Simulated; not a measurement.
The input, for the program:

```yaml
crystal:
  periodic: [false, false, false]
  atoms:
    - {symbol: Si, position_ang: [0.000000, 0.000000, 0.000000]}
    - {symbol: N, position_ang: [0.000000, 0.000000, 2.033000]}
basis:
  gaussian: {orbitals: "6-31G*", fitting: {mean_field: def2-universal-jkfit}}
magnetization: {spin_polarized: false, initial_magnetization: 3}
correlation: {active_space: {window: {electrons: 5, orbitals: 6}, fixed_orbitals: true, states: [{multiplicity: 4, weights: [0.5, 1, 1]}], root: 1}}
```

```sh
$ dft run in.yaml --threads 1 --pin off --events-out ev --progress --plain --max-ram 2393MiB
```

Log:

```
205 factors; integrals over basis functions are off by at most 3.5e-2 eV
mean field evaluation 1: about -9336.0331 eV, gradient 1.3e1 eV
mean field evaluation 2: about -9335.3662 eV, gradient 1.9e1 eV
mean field evaluation 4: about -9337.5725 eV, gradient 1.8e0 eV
mean field evaluation 8: about -9337.6283 eV, gradient 1.3e-5 eV
mean field evaluation 16: about -9339.1731 eV, gradient 4.7e-1 eV
mean field evaluation 32: about -9339.1818 eV, gradient 1.3e-6 eV
mean field evaluation 64: about -9339.1753 eV, gradient 5.9e-1 eV
mean field evaluation 96: about -9337.8998 eV, gradient 2.4e0 eV
mean field -9339.18182549 eV, -343.2086017618 hartree, gradient 1.9e-6 eV, S^2 3.750000; 16 other end points of the search recorded, 0 dependent functions left out
reference -9339.18182549 eV, -343.2086017618 hartree; 12, 9 occupied and 22, 25 virtual orbitals, 205 factors
state -9339.38253543 eV, -343.2159777163 hartree
state -9339.04808248 eV, -343.2036867970 hartree
state -9338.20592173 eV, -343.1727379603 hartree
Total energy: -9339.04808248 eV, -343.2036867970 hartree
```

Ran on 1 thread of Arm Neoverse V1, shared host: 0.66 s wall, 0.06 GiB peak host memory.
